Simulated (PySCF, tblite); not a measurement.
# C8H8O: Lewis adducts, NMR shifts, part 3 of 3

tblite 0.8.0 and PySCF 2.14.0. Atoms count from 0. Earlier steps stand in the parts before.

## 19. NMR shifts: GIAO PBE0/pcSseg-1

The job: settings as JSON, then the geometry in Å.

```
{"job": {"kind": "nmr", "xc": "PBE0", "basis": "pcSseg-1", "pop": false}, "charge": 0, "multiplicity": 1}
C     -2.727024     0.192400    -0.033569
C     -1.230412     0.097805    -0.023621
C     -0.593723    -1.108885    -0.364763
C      0.788225    -1.219650    -0.346404
C      1.575621    -0.116325     0.014232
C      3.047120    -0.216603     0.050445
O      3.679061    -1.215643    -0.197258
C      0.953270     1.089488     0.348577
C     -0.435422     1.193788     0.330737
H     -3.139033    -0.113226    -1.008037
H     -3.070999     1.214170     0.177224
H     -3.166255    -0.475057     0.725615
H     -1.202482    -1.972450    -0.647828
H      1.286876    -2.155738    -0.609967
H      3.570552     0.731310     0.337696
H      1.565334     1.952739     0.627849
H     -0.912490     2.140589     0.597511
```

Level: GIAO PBE0/pcSseg-1 NMR shielding, non-relativistic, gas phase.

The log of the run:

```text
coarse grid: 14736 points
cycle   1  E = -384.2019120030  dE =  1.481e+00  |g| = 7.801e-01  |ddm| = 4.039e+00
cycle   2  E = -383.8024844673  dE =  3.994e-01  |g| = 1.621e+00  |ddm| = 3.233e+00
cycle   3  E = -384.3239694901  dE = -5.215e-01  |g| = 1.638e-01  |ddm| = 2.554e+00
cycle   4  E = -384.3299646053  dE = -5.995e-03  |g| = 6.550e-02  |ddm| = 2.567e-01
cycle   5  E = -384.3309292635  dE = -9.647e-04  |g| = 2.087e-02  |ddm| = 9.069e-02
cycle   6  E = -384.3310301918  dE = -1.009e-04  |g| = 6.839e-03  |ddm| = 2.356e-02
cycle   7  E = -384.3310421722  dE = -1.198e-05  |g| = 2.154e-03  |ddm| = 8.644e-03
cycle   8  E = -384.3310432686  dE = -1.096e-06  |g| = 5.445e-04  |ddm| = 3.432e-03
final grid: 143848 points
cycle   9  E = -384.3943664585  dE = -2.396e-05  |g| = 1.183e-02  |ddm| = 5.112e-02
cycle  10  E = -384.3942977970  dE =  6.866e-05  |g| = 2.231e-02  |ddm| = 3.483e-02
cycle  11  E = -384.3943952817  dE = -9.748e-05  |g| = 2.657e-03  |ddm| = 2.494e-02
cycle  12  E = -384.3943968065  dE = -1.525e-06  |g| = 3.230e-04  |ddm| = 2.833e-03
cycle  13  E = -384.3943968248  dE = -1.829e-08  |g| = 2.006e-04  |ddm| = 5.709e-04
cycle  14  E = -384.3943968356  dE = -1.081e-08  |g| = 4.450e-05  |ddm| = 2.326e-04
cycle  15  E = -384.3943968360  dE = -4.524e-10  |g| = 1.267e-05  |ddm| = 5.101e-05
converged SCF energy = -384.3943968360

GIAO shielding tensors (ppm)
atom      isotropic    diamagn.    paramagn.     s11        s22        s33       span
  0 C      160.707     243.957     -83.250    141.110    154.245    186.767     45.657
  1 C       33.598     261.687    -228.089    -71.461     -0.536    172.790    244.251
  2 C       49.186     253.315    -204.128    -55.390     38.195    164.754    220.145
  3 C       51.365     251.778    -200.412    -54.748     25.291    183.553    238.301
  4 C       46.558     263.130    -216.572    -39.609     11.885    167.398    207.006
  5 C       -9.413     241.322    -250.735    -97.832    -10.038     79.630    177.462
  6 O     -327.219     397.656    -724.875   -942.167   -411.568    372.078   1314.245
  7 C       44.321     252.992    -208.671    -57.794     19.374    171.384    229.178
  8 C       49.802     252.538    -202.736    -54.283     45.517    158.171    212.453
  9 H       28.632      27.406       1.226     24.073     27.484     34.340     10.268
 10 H       29.174      28.535       0.638     24.289     28.694     34.538     10.250
 11 H       28.581      27.270       1.311     24.332     27.010     34.400     10.069
 12 H       23.756      32.622      -8.866     19.860     23.107     28.301      8.441
 13 H       22.978      32.292      -9.314     18.860     23.490     26.584      7.724
 14 H       21.429      26.527      -5.098     18.806     21.828     23.654      4.848
 15 H       23.678      32.286      -8.609     21.140     23.591     26.302      5.163
 16 H       23.837      32.500      -8.663     20.394     23.253     27.864      7.470
```

Wall time 19 s (1 thread of Arm Neoverse V2, shared host); peak memory 1.2 GiB.

No reference compound was run at this level, so shieldings alone are listed. Atoms listed in one row are averaged.

```csv
atoms,environment,σ (ppm)
C5,aldehyde carbonyl carbon,-9.4
C1,substituted aromatic carbon,33.6
C4,substituted aromatic carbon,46.6
"C3, C7",aromatic CH,47.8
"C2, C8",aromatic CH,49.5
C0,methyl carbon on an aromatic ring,160.7
H14,hydrogen on an aldehyde carbonyl carbon,21.43
"H13, H15",hydrogen on an aromatic CH,23.33
"H12, H16",hydrogen on an aromatic CH,23.80
"H9, H10, H11",hydrogen on a methyl carbon on an aromatic ring,28.80
O6,aldehyde oxygen,-327.2
```

Ring of atoms C1, C2, C3, C4, C7, C8: NICS(0) -8.0, NICS(1) -11.0, NICS(1)zz -26.6 ppm (means of both faces).

## 20. NMR shifts (C8H9O−): GIAO PBE0/pcSseg-1

The job: settings as JSON, then the geometry in Å.

```
{"job": {"kind": "nmr", "xc": "PBE0", "basis": "pcSseg-1", "pop": false}, "charge": -1, "multiplicity": 1}
C     -2.756380     0.221727    -0.128172
C     -1.258697     0.104569    -0.041292
C     -0.603034    -1.076897    -0.412238
C      0.783754    -1.197308    -0.316122
C      1.567787    -0.140307     0.154069
C      3.091354    -0.331723     0.236543
O      3.544267    -1.506029    -0.149631
C      0.917195     1.041075     0.522929
C     -0.469511     1.164821     0.428198
H     -3.134375    -0.091823    -1.115715
H     -3.087360     1.258159     0.041000
H     -3.261640    -0.410319     0.623490
H     -1.196932    -1.920432    -0.786048
H      1.338216    -2.100568    -0.596087
H      3.496117     0.570508    -0.339512
H      1.515565     1.884232     0.891460
H     -0.954978     2.103019     0.722940
H      3.329427    -0.038341     1.316788
```

Level: GIAO PBE0/pcSseg-1 NMR shielding, non-relativistic, gas phase.

The log of the run:

```text
coarse grid: 15360 points
cycle   1  E = -384.6964594290  dE =  1.375e+00  |g| = 9.868e-01  |ddm| = 4.094e+00
cycle   2  E = -379.4345632292  dE =  5.262e+00  |g| = 2.980e+00  |ddm| = 1.844e+01
cycle   3  E = -384.7617726430  dE = -5.327e+00  |g| = 7.128e-01  |ddm| = 1.845e+01
cycle   4  E = -384.8823460329  dE = -1.206e-01  |g| = 3.896e-01  |ddm| = 9.308e-01
cycle   5  E = -384.9012522116  dE = -1.891e-02  |g| = 2.558e-01  |ddm| = 8.549e-01
cycle   6  E = -384.9193022661  dE = -1.805e-02  |g| = 6.441e-02  |ddm| = 3.709e-01
cycle   7  E = -384.9203316216  dE = -1.029e-03  |g| = 1.414e-02  |ddm| = 1.060e-01
cycle   8  E = -384.9203728694  dE = -4.125e-05  |g| = 5.607e-03  |ddm| = 1.949e-02
cycle   9  E = -384.9203794542  dE = -6.585e-06  |g| = 9.083e-04  |ddm| = 7.252e-03
final grid: 149224 points
cycle  10  E = -384.9846492586  dE = -2.776e-05  |g| = 1.065e-02  |ddm| = 5.513e-02
cycle  11  E = -384.9846116804  dE =  3.758e-05  |g| = 1.742e-02  |ddm| = 4.149e-02
cycle  12  E = -384.9846731614  dE = -6.148e-05  |g| = 2.227e-03  |ddm| = 3.102e-02
cycle  13  E = -384.9846742419  dE = -1.080e-06  |g| = 1.953e-04  |ddm| = 3.659e-03
cycle  14  E = -384.9846742453  dE = -3.448e-09  |g| = 1.574e-04  |ddm| = 4.281e-04
cycle  15  E = -384.9846742520  dE = -6.676e-09  |g| = 2.777e-05  |ddm| = 2.018e-04
cycle  16  E = -384.9846742521  dE = -1.698e-10  |g| = 1.264e-05  |ddm| = 4.423e-05
converged SCF energy = -384.9846742521

GIAO shielding tensors (ppm)
atom      isotropic    diamagn.    paramagn.     s11        s22        s33       span
  0 C      161.062     244.490     -83.427    138.473    156.717    187.997     49.524
  1 C       57.344     260.854    -203.510    -43.631     45.131    170.532    214.162
  2 C       53.658     253.355    -199.697    -50.947     54.666    157.255    208.202
  3 C       47.970     250.723    -202.752    -61.924     21.164    184.671    246.595
  4 C        6.044     260.218    -254.174    -86.797    -62.515    167.443    254.240
  5 C      101.977     230.647    -128.671     69.523     76.326    160.082     90.558
  6 O      231.286     399.423    -168.137     90.640    300.680    302.537    211.897
  7 C       55.756     253.130    -197.374    -43.832     45.858    165.242    209.075
  8 C       58.299     252.815    -194.516    -39.524     64.300    150.121    189.645
  9 H       28.981      28.569       0.412     24.293     27.980     34.668     10.375
 10 H       29.596      29.431       0.166     24.819     29.335     34.635      9.816
 11 H       28.836      28.205       0.631     24.708     26.915     34.884     10.175
 12 H       24.332      33.415      -9.083     20.804     23.647     28.545      7.741
 13 H       22.791      31.938      -9.147     19.475     20.085     28.813      9.338
 14 H       24.809      25.411      -0.602     18.759     25.339     30.328     11.569
 15 H       24.556      32.437      -7.880     21.373     23.803     28.492      7.120
 16 H       24.940      33.376      -8.436     21.368     24.938     28.513      7.145
 17 H       24.797      25.354      -0.557     18.752     25.325     30.314     11.563
```

Wall time 21 s (1 thread of Arm Neoverse V2, shared host); peak memory 1.1 GiB.

No reference compound was run at this level, so shieldings alone are listed. Atoms listed in one row are averaged.

```csv
atoms,environment,σ (ppm)
C4,carbon bonded to 3 C,6.0
"C3, C7","carbon bonded to 2 C, H",51.9
"C2, C8","carbon bonded to 2 C, H",56.0
C1,carbon bonded to 3 C,57.3
C5,"carbon bonded to C, O, 2 H",102.0
C0,"carbon bonded to C, 3 H",161.1
"H13, H15",hydrogen on a carbon bonded to 2 C,23.67
"H12, H16",hydrogen on a carbon bonded to 2 C,24.64
"H14, H17","hydrogen on a carbon bonded to C, O",24.80
"H9, H10, H11",hydrogen on a carbon bonded to C,29.14
O6,oxygen bonded to C,231.3
```

Ring of atoms C1, C2, C3, C4, C7, C8: NICS(0) -8.1, NICS(1) -11.0, NICS(1)zz -26.7 ppm (means of both faces).

## 21. NMR shifts (C₈H₉O₂−): GIAO PBE0/pcSseg-1

The job: settings as JSON, then the geometry in Å.

```
{"job": {"kind": "nmr", "xc": "PBE0", "basis": "pcSseg-1", "pop": false}, "charge": -1, "multiplicity": 1}
C     -2.808781     0.130549    -0.044434
C     -1.305345     0.074502    -0.072108
C     -0.635024    -1.120777    -0.366457
C      0.757980    -1.178661    -0.389248
C      1.530023    -0.047046    -0.122207
C      3.072751    -0.167427    -0.137672
O      3.524983    -1.333199    -0.487095
C      0.867376     1.145870     0.173609
C     -0.527594     1.207668     0.196854
H     -3.245712    -0.178264    -1.009302
H     -3.167125     1.148727     0.171103
H     -3.228499    -0.538493     0.726335
H     -1.220707    -2.023216    -0.580303
H      1.315171    -2.093979    -0.615532
H      3.409362     0.205869     0.880771
H      1.461011     2.043495     0.374089
H     -1.026919     2.156807     0.424344
O      3.545452     0.915395    -1.039986
H      3.936579     0.364582    -1.730182
```

Level: GIAO PBE0/pcSseg-1 NMR shielding, non-relativistic, gas phase.

The log of the run:

```text
coarse grid: 16440 points
cycle   1  E = -459.8217935848  dE =  1.560e+00  |g| = 1.098e+00  |ddm| = 4.236e+00
cycle   2  E = -455.1534043687  dE =  4.668e+00  |g| = 3.105e+00  |ddm| = 1.766e+01
cycle   3  E = -459.8311112929  dE = -4.678e+00  |g| = 9.638e-01  |ddm| = 1.764e+01
cycle   4  E = -460.0503299199  dE = -2.192e-01  |g| = 2.684e-01  |ddm| = 1.085e+00
cycle   5  E = -460.0622723203  dE = -1.194e-02  |g| = 1.943e-01  |ddm| = 6.743e-01
cycle   6  E = -460.0712511045  dE = -8.979e-03  |g| = 5.917e-02  |ddm| = 2.698e-01
cycle   7  E = -460.0719872772  dE = -7.362e-04  |g| = 2.760e-02  |ddm| = 1.035e-01
cycle   8  E = -460.0721457452  dE = -1.585e-04  |g| = 4.655e-03  |ddm| = 3.521e-02
cycle   9  E = -460.0721498138  dE = -4.069e-06  |g| = 1.773e-03  |ddm| = 6.792e-03
final grid: 160432 points
cycle  10  E = -460.1523525514  dE = -3.460e-05  |g| = 1.298e-02  |ddm| = 5.613e-02
cycle  11  E = -460.1523132463  dE =  3.931e-05  |g| = 1.941e-02  |ddm| = 3.970e-02
cycle  12  E = -460.1523860843  dE = -7.284e-05  |g| = 2.357e-03  |ddm| = 2.731e-02
cycle  13  E = -460.1523872336  dE = -1.149e-06  |g| = 4.195e-04  |ddm| = 3.347e-03
cycle  14  E = -460.1523872607  dE = -2.708e-08  |g| = 1.822e-04  |ddm| = 5.926e-04
cycle  15  E = -460.1523872677  dE = -7.022e-09  |g| = 2.507e-05  |ddm| = 2.144e-04
cycle  16  E = -460.1523872678  dE = -5.502e-11  |g| = 1.994e-05  |ddm| = 4.486e-05
converged SCF energy = -460.1523872678

GIAO shielding tensors (ppm)
atom      isotropic    diamagn.    paramagn.     s11        s22        s33       span
  0 C      161.039     244.644     -83.604    138.255    156.817    188.046     49.790
  1 C       55.156     261.233    -206.077    -49.092     42.093    172.467    221.559
  2 C       54.907     253.886    -198.979    -48.124     54.508    158.336    206.460
  3 C       49.549     251.867    -202.319    -57.079     24.242    181.483    238.562
  4 C       15.926     262.269    -246.343    -68.589    -48.617    164.985    233.575
  5 C       82.277     229.685    -147.408     51.543     74.222    121.065     69.522
  6 O      182.091     400.667    -218.576     99.513    146.833    299.926    200.413
  7 C       50.548     252.433    -201.886    -50.828     34.700    167.771    218.600
  8 C       55.869     253.576    -197.707    -45.523     62.964    150.165    195.688
  9 H       28.900      28.377       0.523     24.365     27.615     34.720     10.355
 10 H       29.628      29.547       0.080     24.857     29.340     34.686      9.830
 11 H       28.907      28.498       0.409     24.463     27.396     34.863     10.400
 12 H       24.379      33.718      -9.339     20.599     23.945     28.592      7.994
 13 H       22.869      32.790      -9.921     18.532     21.242     28.833     10.300
 14 H       24.133      26.310      -2.177     21.075     22.444     28.881      7.805
 15 H       23.905      32.105      -8.200     20.335     22.607     28.774      8.439
 16 H       24.676      33.572      -8.896     21.227     24.443     28.358      7.131
 17 O      175.616     388.250    -212.634     -2.301    226.178    302.969    305.270
 18 H       32.535      31.966       0.569     27.648     30.603     39.354     11.706
```

It took 28 s on 1 thread of Arm Neoverse V2, shared host; peak memory 1.1 GiB.

No reference compound was run at this level, so shieldings alone are listed. Atoms listed in one row are averaged.

```csv
atoms,environment,σ (ppm)
C4,carbon bonded to 3 C,15.9
"C3, C7","carbon bonded to 2 C, H",50.0
C1,carbon bonded to 3 C,55.2
"C2, C8","carbon bonded to 2 C, H",55.4
C5,"carbon bonded to C, 2 O, H",82.3
C0,"carbon bonded to C, 3 H",161.0
"H13, H15",hydrogen on a carbon bonded to 2 C,23.39
H14,"hydrogen on a carbon bonded to C, 2 O",24.13
"H12, H16",hydrogen on a carbon bonded to 2 C,24.53
"H9, H10, H11",hydrogen on a carbon bonded to C,29.15
H18,hydrogen on an oxygen bonded to C,32.53
O17,"oxygen bonded to C, H",175.6
O6,oxygen bonded to C,182.1
```

Ring of atoms C1, C2, C3, C4, C7, C8: NICS(0) -8.7, NICS(1) -11.4, NICS(1)zz -27.6 ppm (means of both faces).

## 22. Spectra of the species

The job: settings as JSON, then the geometry in Å.

```
{"job": {"kind": "la", "atoms": [5], "partners": ["H-", "OH-"], "geom": {"xc": "PBE0", "basis": "ma-def2-SVP", "d3": "d3bj", "grid": 1}, "level": {"xc": "wB97X", "basis": "ma-def2-SVP", "d3": "d3bj"}, "spectra": true}, "charge": 0, "multiplicity": 1}
C     -2.727024     0.192400    -0.033569
C     -1.230412     0.097805    -0.023621
C     -0.593723    -1.108885    -0.364763
C      0.788225    -1.219650    -0.346404
C      1.575621    -0.116325     0.014232
C      3.047120    -0.216603     0.050445
O      3.679061    -1.215643    -0.197258
C      0.953270     1.089488     0.348577
C     -0.435422     1.193788     0.330737
H     -3.139033    -0.113226    -1.008037
H     -3.070999     1.214170     0.177224
H     -3.166255    -0.475057     0.725615
H     -1.202482    -1.972450    -0.647828
H      1.286876    -2.155738    -0.609967
H      3.570552     0.731310     0.337696
H      1.565334     1.952739     0.627849
H     -0.912490     2.140589     0.597511
```

The log of the run:

```text
nmr Cc1ccc(C=O)cc1 +0: GIAO PBE0/pcSseg-1 NMR shielding, non-relativistic, gas phase
nmr Cc1ccc(C[O-])cc1 -1: GIAO PBE0/pcSseg-1 NMR shielding, non-relativistic, gas phase
nmr Cc1ccc([C@@H]([O-])O)cc1 -1: GIAO PBE0/pcSseg-1 NMR shielding, non-relativistic, gas phase
```

Run time: 68 s. Hardware: 1 thread of Arm Neoverse V2, shared host; peak memory 1.1 GiB.

This step only lists the spectra that were run on the species above.

## 23. Summary of results

What follows sums up all 3 parts.

| quantity | value |
| --- | --- |
| strongest single infrared mode (GFN2-xTB) | 1741 cm⁻¹, 418 km/mol |
| zero-point energy (GFN2-xTB) | 83.5 kcal/mol |
| point group | C1 |
| rotational constants (main isotopes) | 5.00, 0.99, 0.83 GHz |
| potential on the surface of density 0.002 e/bohr³, 1st and 99th percentile | -1.76 V and 1.10 V |
| binding enthalpy (−ΔH), H- (wB97X-D3(BJ)/ma-def2-SVP) | 167.4 kJ/mol |
| binding enthalpy (−ΔH), OH- (wB97X-D3(BJ)/ma-def2-SVP) | 159.7 kJ/mol |
| shieldings of C, H (PBE0/pcSseg-1, a mean where the table joins atoms) | C5 -9.4, C1 33.6, C4 46.6, C3 47.8, C2 49.5, C0 160.7, H14 21.4, H13 23.3 ppm and more |

In words: All 45 modes are real, so the xTB geometry is a minimum. The strongest single mode, at 1741 cm⁻¹, moves mainly C5 and O6. Unscaled tight-binding wavenumbers are off by several per cent, some by more. Its intensities can rank the bands wrongly. The optimisation took 2 steps and gained 0.041 eV; among the close pairs (by a distance rule), C7–H15 changed most, from 1.081 to 1.094 Å (PBE0/ma-def2-SVP). At wB97X-D3(BJ)/ma-def2-SVP the binding enthalpy (−ΔH) runs from 159.7 kJ/mol (OH-) to 167.4 kJ/mol (H-). At PBE0/pcSseg-1: The largest span, 1314 ppm, is at O6, where the paramagnetic term is -725 ppm. NICS(1)zz of -27 ppm above the planar ring from C1 marks a diatropic (aromatic) ring current.

The anion's highest level is positive in at least one run, so there the basis alone may hold the extra electron.
